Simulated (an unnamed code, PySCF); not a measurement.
Molecule: B2H4 (charge 0, singlet). SMILES: BB
Structure (B3LYP-D3(BJ)/def2-TZVP (unnamed code) minimum search):
```
B
H 1 1.1966
H 1 1.1966 2 115.74
B 1 1.6266 2 122.13 3 -180.00
H 4 1.1966 1 122.13 2 90.00
H 4 1.1966 5 115.74 1 180.00
```


Wanted: enthalpy of formation at 298 K (from the atomisation energy, B3LYP-D3(BJ)/def2-TZVP harmonic zero-point and thermal terms from PySCF, and the atoms' enthalpies of formation in the G2/97 table, which holds older values for B and Si; no spin-orbit terms, and no core term in the frozen-core levels), in kcal/mol. Valence correlation only, unless marked. Open shells are spin-unrestricted. Spin-orbit coupling is left out. No relativistic terms. The coupled-cluster limit lacks core correlation, which all-electron functionals hold. CBS(X,Y): correlation extrapolated as X^-3; Hartree-Fock from the larger set. The bracket is a focal-point correction in the basis named.

```
level                                                    program  enthalpy of formation at 298 K (kcal/mol)  minus last row
-------------------------------------------------  -------------  -----------------------------------------  --------------
MN15-D3(BJ)/def2-TZVPD                             PySCF + dftd3                                       47.4            -6.3
wB97M-V/def2-TZVPD                                       unnamed                                       46.3            -7.4
MP2/def2-QZVPP                                           unnamed                                       54.6             0.9
MP2/CBS(cc-pVTZ,cc-pVQZ)                                 unnamed                                       51.4            -2.3
MP2/CBS(def2-TZVPPD,def2-QZVPPD)                         unnamed                                       51.7            -2.0
SCS-MP2/STO-3G                                           unnamed                                      -46.8          -100.5
SCS-MP2/aug-cc-pVDZ                                      unnamed                                       76.0            22.3
SCS-MP2/def2-TZVPPD                                      unnamed                                       55.7             2.0
CCSD/6-31G                                               unnamed                                      107.6            53.9
CCSD/cc-pVTZ                                             unnamed                                       63.7            10.0
CCSD/def2-QZVPP                                          unnamed                                       59.0             5.3
CCSD(T)/cc-pVDZ                                          unnamed                                       82.2            28.5
CCSD(T) with core electrons/cc-pwCVTZ                    unnamed                                       58.5             4.8
RI-MP2/CBS(cc-pVTZ,cc-pVQZ)+[CCSD(T)-MP2]/cc-pVQZ        unnamed                                       53.1            -0.6
CCSD(T)/CBS(def2-TZVPPD,def2-QZVPPD)                     unnamed                                       53.7             0.0
```
